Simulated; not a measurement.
C3H4, SMILES `[CH]C=C` (charge 0, multiplicity 3).

Cartesian coordinates (Å):
```xyz
7

C      1.4467    -0.2100    -0.2590
C      0.3370     0.4225     0.2127
C     -0.9594    -0.0302     0.0730
H      1.6534    -1.1204    -0.8033
H      0.4908     1.3627     0.7423
H     -1.1778    -0.9586    -0.4409
H     -1.7907     0.5342     0.4753
```
Charge 0, spin multiplicity 3.

Task: Give the CASSCF energy and the corrected energy for frozen-core SC-NEVPT2@CASSCF(2e,2o)/cc-pVTZ // PBE0-D3(BJ)/def2-TZVP.

Result: 
The CASSCF energy is -115.8436 Ha, the same as the ROHF energy, since a triplet in a (2e,2o) space is a single configuration. The corrected energy is -116.2926 Ha.
